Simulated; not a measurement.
**Molecular dynamics of CH₃AlF**

Input:

```yaml
crystal:
  periodic: [false, false, false]
  atoms:
    - { symbol: C, position_ang: [-0.370371, 0.375941, -0.248463] }
    - { symbol: Al, position_ang: [1.35192, -0.449698, 0.017917] }
    - { symbol: F, position_ang: [1.257863, -1.650526, 1.107515] }
    - { symbol: H, position_ang: [-0.357353, 1.429743, 0.004206] }
    - { symbol: H, position_ang: [-1.145804, -0.083207, 0.35336] }
    - { symbol: H, position_ang: [-0.694256, 0.313847, -1.280835] }
magnetization:
  spin_polarized: true
  initial_magnetization: 1
basis:
  gaussian: { orbitals: STO-3G }
hamiltonian:
  xc: hf
md:
  timestep: 3.0
  n_steps: 40
  ensemble: nve
  temperature: 300.0
  initial_velocities: maxwell_boltzmann
  seed: 161304
```

Command:

```bash
$ dft run input.yaml --threads 1 --pin off --max-ram 2048MiB --backend cpu --events-out ev --progress --plain --runs-dir out
```

It starts from a relaxed structure.

Output, in part (step lines, the closing report, with atoms numbered from 0):

```
md step     0: t =     0.00 fs  T =   300.0 K  F+E_penalty+E_count = -10236.87807125 eV  E_kin = 0.155112 eV  conserved = -10236.72295926 eV  (31 SCF iters)
md step     1: t =     3.00 fs  T =   248.7 K  F+E_penalty+E_count = -10236.76870920 eV  E_kin = 0.128611 eV  conserved = -10236.64009792 eV  (32 SCF iters)
md step     2: t =     6.00 fs  T =   164.9 K  F+E_penalty+E_count = -10236.42431539 eV  E_kin = 0.085245 eV  conserved = -10236.33907007 eV  (32 SCF iters)
md step     3: t =     9.00 fs  T =   192.7 K  F+E_penalty+E_count = -10236.10277933 eV  E_kin = 0.099623 eV  conserved = -10236.00315626 eV  (30 SCF iters)
md step     4: t =    12.00 fs  T =   235.1 K  F+E_penalty+E_count = -10235.13745413 eV  E_kin = 0.121562 eV  conserved = -10235.01589168 eV  (36 SCF iters)
md step     5: t =    15.00 fs  T =   548.5 K  F+E_penalty+E_count = -10234.86218052 eV  E_kin = 0.283585 eV  conserved = -10234.57859558 eV  (40 SCF iters)
md step     6: t =    18.00 fs  T =  2568.2 K  F+E_penalty+E_count = -10236.14834570 eV  E_kin = 1.327887 eV  conserved = -10234.82045826 eV  (33 SCF iters)
md step     7: t =    21.00 fs  T = 213712.9 K  F+E_penalty+E_count = -10218.11342552 eV  E_kin = 110.498096 eV  conserved = -10107.61532944 eV  (39 SCF iters)
md step     8: t =    24.00 fs  T = 978145.5 K  F+E_penalty+E_count = -10230.87175424 eV  E_kin = 505.740336 eV  conserved = -9725.13141844 eV  (74 SCF iters)
md step     9: t =    27.00 fs  T = 973468.3 K  F+E_penalty+E_count = -10225.37420661 eV  E_kin = 503.322026 eV  conserved = -9722.05218098 eV  (54 SCF iters)
md step    10: t =    30.00 fs  T = 968557.4 K  F+E_penalty+E_count = -10223.29509497 eV  E_kin = 500.782894 eV  conserved = -9722.51220122 eV  (57 SCF iters)
md step    11: t =    33.00 fs  T = 968533.9 K  F+E_penalty+E_count = -10223.49502436 eV  E_kin = 500.770777 eV  conserved = -9722.72424776 eV  (52 SCF iters)
md step    12: t =    36.00 fs  T = 968422.8 K  F+E_penalty+E_count = -10223.77773749 eV  E_kin = 500.713300 eV  conserved = -9723.06443774 eV  (55 SCF iters)
md step    13: t =    39.00 fs  T = 967389.9 K  F+E_penalty+E_count = -10223.03051899 eV  E_kin = 500.179270 eV  conserved = -9722.85124917 eV  (64 SCF iters)
md step    14: t =    42.00 fs  T = 966468.1 K  F+E_penalty+E_count = -10222.56232910 eV  E_kin = 499.702663 eV  conserved = -9722.85757977 eV  (1062 SCF iters)
md step    15: t =    45.00 fs  T = 966599.8 K  F+E_penalty+E_count = -10222.62492667 eV  E_kin = 499.770742 eV  conserved = -9722.85171779 eV  (248 SCF iters)
md step    16: t =    48.00 fs  T = 967876.5 K  F+E_penalty+E_count = -10223.30018967 eV  E_kin = 500.430843 eV  conserved = -9722.86687918 eV  (70 SCF iters)
md step    17: t =    51.00 fs  T = 968863.6 K  F+E_penalty+E_count = -10223.95829082 eV  E_kin = 500.941213 eV  conserved = -9723.01461122 eV  (123 SCF iters)
md step    18: t =    54.00 fs  T = 968734.5 K  F+E_penalty+E_count = -10223.96254740 eV  E_kin = 500.874461 eV  conserved = -9723.08561970 eV  (127 SCF iters)
md step    19: t =    57.00 fs  T = 967578.1 K  F+E_penalty+E_count = -10223.18903896 eV  E_kin = 500.276571 eV  conserved = -9722.91000047 eV  (148 SCF iters)
md step    20: t =    60.00 fs  T = 966372.7 K  F+E_penalty+E_count = -10222.56115655 eV  E_kin = 499.653347 eV  conserved = -9722.90534244 eV  (152 SCF iters)
md step    21: t =    63.00 fs  T = 966296.2 K  F+E_penalty+E_count = -10222.52612676 eV  E_kin = 499.613787 eV  conserved = -9722.90987267 eV  (153 SCF iters)
md step    22: t =    66.00 fs  T = 967198.3 K  F+E_penalty+E_count = -10223.00153996 eV  E_kin = 500.080207 eV  conserved = -9722.91886582 eV  (159 SCF iters)
md step    23: t =    69.00 fs  T = 968022.3 K  F+E_penalty+E_count = -10223.53746750 eV  E_kin = 500.506245 eV  conserved = -9723.02875537 eV  (148 SCF iters)
md step    24: t =    72.00 fs  T = 968388.6 K  F+E_penalty+E_count = -10223.77407406 eV  E_kin = 500.695625 eV  conserved = -9723.07598161 eV  (192 SCF iters)
md step    25: t =    75.00 fs  T = 967673.4 K  F+E_penalty+E_count = -10223.26255462 eV  E_kin = 500.325839 eV  conserved = -9722.93424835 eV  (161 SCF iters)
md step    26: t =    78.00 fs  T = 966568.2 K  F+E_penalty+E_count = -10222.66997466 eV  E_kin = 499.754439 eV  conserved = -9722.91306811 eV  (147 SCF iters)
md step    27: t =    81.00 fs  T = 966489.9 K  F+E_penalty+E_count = -10222.63166858 eV  E_kin = 499.713928 eV  conserved = -9722.91527338 eV  (214 SCF iters)
md step    28: t =    84.00 fs  T = 967447.4 K  F+E_penalty+E_count = -10223.12154120 eV  E_kin = 500.209021 eV  conserved = -9722.91005269 eV  (215 SCF iters)
md step    29: t =    87.00 fs  T = 968700.8 K  F+E_penalty+E_count = -10223.95066178 eV  E_kin = 500.857057 eV  conserved = -9723.09113764 eV  (148 SCF iters)
md step    30: t =    90.00 fs  T = 969079.3 K  F+E_penalty+E_count = -10223.86328008 eV  E_kin = 501.052743 eV  conserved = -9722.80807044 eV  (153 SCF iters)
md step    31: t =    93.00 fs  T = 968098.8 K  F+E_penalty+E_count = -10223.26671457 eV  E_kin = 500.545804 eV  conserved = -9722.71844346 eV  (153 SCF iters)
md step    32: t =    96.00 fs  T = 966557.3 K  F+E_penalty+E_count = -10222.44088555 eV  E_kin = 499.748756 eV  conserved = -9722.68966200 eV  (154 SCF iters)
md step    33: t =    99.00 fs  T = 966054.6 K  F+E_penalty+E_count = -10222.20215232 eV  E_kin = 499.488863 eV  conserved = -9722.71082251 eV  (150 SCF iters)
md step    34: t =   102.00 fs  T = 965990.7 K  F+E_penalty+E_count = -10222.16995515 eV  E_kin = 499.455809 eV  conserved = -9722.71167915 eV  (197 SCF iters)
md step    35: t =   105.00 fs  T = 966314.4 K  F+E_penalty+E_count = -10222.32134816 eV  E_kin = 499.623179 eV  conserved = -9722.69570209 eV  (148 SCF iters)
md step    36: t =   108.00 fs  T = 967529.0 K  F+E_penalty+E_count = -10222.95283386 eV  E_kin = 500.251175 eV  conserved = -9722.69919146 eV  (197 SCF iters)
md step    37: t =   111.00 fs  T = 968424.5 K  F+E_penalty+E_count = -10223.57950520 eV  E_kin = 500.714188 eV  conserved = -9722.86285041 eV  (197 SCF iters)
md step    38: t =   114.00 fs  T = 968677.6 K  F+E_penalty+E_count = -10223.82390511 eV  E_kin = 500.845081 eV  conserved = -9722.97635675 eV  (196 SCF iters)
md step    39: t =   117.00 fs  T = 967844.6 K  F+E_penalty+E_count = -10223.20153502 eV  E_kin = 500.414390 eV  conserved = -9722.78467817 eV  (160 SCF iters)
md step    40: t =   120.00 fs  T = 966655.1 K  F+E_penalty+E_count = -10222.57392740 eV  E_kin = 499.799373 eV  conserved = -9722.77208748 eV  (1180 SCF iters)
Total energy: -10222.57392740 eV, -375.6726627224 hartree
Atom 0 at     2.050199    -2.409468    21.469306 Å, force    -0.000000    -0.000000    -0.000003 eV/Å
Atom 1 at     1.961717    -0.588770     0.812081 Å, force     3.061679    -1.754537    -0.983945 eV/Å
Atom 2 at     1.821590    -2.259291     0.860908 Å, force    -0.026862     2.110523     0.004100 eV/Å
Atom 3 at     1.795838    11.386676    10.770271 Å, force    -0.000000    -0.000000    -0.000000 eV/Å
Atom 4 at     3.826244    -0.257824     0.209841 Å, force    -3.034817    -0.355986     0.979848 eV/Å
Atom 5 at   -63.609799    38.917928  -287.295003 Å, force     0.000000    -0.000000     0.000000 eV/Å
Dipole moment:    -0.337569     0.361419     0.108144 e Å
```

The run went to its last step. The conserved energy changed by up to 86000 meV per atom, so the integration failed: the time step of 3 fs is too long for the fastest motions that this run met, and the later frames carry no physical meaning.

Parted: C1–Al2 1.93 → 20.74 Å, C1–H4 1.08 → 17.46 Å, C1–H5 1.08 → 21.44 Å, C1–H6 1.08 → 318.36 Å. It ends as AlF + C + H + H + H. Pairs count as bonded within 1.25 times the sum of covalent radii (0.12 Å more for H–H).

Last frame:

```xyz
6
Properties=species:S:1:pos:R:3
C 2.050 -2.409 21.469
Al 1.962 -0.589 0.812
F 1.822 -2.259 0.861
H 1.796 11.387 10.770
H 3.826 -0.258 0.210
H -63.610 38.918 -287.295
```

Time of the run: 23 s on 1 thread of AMD EPYC 7R43 64-Core Processor (Zen 3), on a shared host, peak memory 0.17 GiB.
